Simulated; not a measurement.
# fcc Al

The numbers are results of PBE (PAW), not measurements.

Settings: plane-wave cutoff 500 eV, 26×26×1 k mesh (along the axes of the cell as run), Fermi–Dirac smearing 0.1 eV, scalar-relativistic PAW data made under PBE.

Cell: relaxed at this level.

- surface energy of the (100) face: 0.93 J/m²
- work function of the (100) face: 4.23 eV

The slab of 6 atoms is relaxed and unreconstructed.

Cost on a shared machine: roughly 2.2 core-minutes.

The program is a code for electronic structure.
